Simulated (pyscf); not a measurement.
One four-centre exchange on the singlet surface with elements of a group swapped. CCSD(T)/def2-TZVPP + ΔMP2(QZVPP), kcal/mol, from the separated reactants. Single points on ωB97X-D3(BJ)/def2-SVP structures (PySCF, gas phase). MP2 and CC: frozen core, UHF for open shells. ΔMP2 is the change of the MP2 total energy from the triple- to the quadruple-zeta basis.

```csv
step,barrier,reaction energy,imaginary mode (i cm⁻¹)
H₃C–GaH₂ + NH₃ → CH₄ + H₂N–GaH₂,16.9,-17.1,1596
H₃C–InH₂ + NH₃ → CH₄ + H₂N–InH₂,___,___,1609
H₃C–AlH₂ + NH₃ -> CH₄ + H₂N–AlH₂,5.7,-25.6,1534
```

Complete the blanks.


- H₃C–InH₂ + NH₃ → CH₄ + H₂N–InH₂, barrier: 18.6
- H₃C–InH₂ + NH₃ → CH₄ + H₂N–InH₂, reaction energy: -11.5

Row 1: On the reactant side the descent ends in an adduct with a Ga–N contact, 23.2 kcal/mol under the separated species and 39.0 kcal/mol under the saddle at ωB97X-D3(BJ)/def2-TZVP. Row 2: On the reactant side the descent ends in an adduct with a In–N contact, 20.5 kcal/mol under the separated species and 38.1 kcal/mol under the saddle at ωB97X-D3(BJ)/def2-TZVP. Row 3: On the reactant side the descent ends in an adduct with a Al–N contact, 30.1 kcal/mol under the separated species and 33.3 kcal/mol under the saddle at ωB97X-D3(BJ)/def2-TZVP. Each row is the saddle that its search found. The CCSD(T) − MP2 part came from the unnamed code, without density fitting, on the same reference, except at the saddle of row 3, where CCSD(T) used density fitting. The frozen core leaves the outer d shells of Ga and In correlated in the MP2 and CC values, and def2-TZVPP describes them poorly, which can shift differences by a few kcal/mol. Elements up to Kr have no core potential and no relativistic terms here. Elements past Kr carry the def2 core potentials, without spin-orbit coupling.
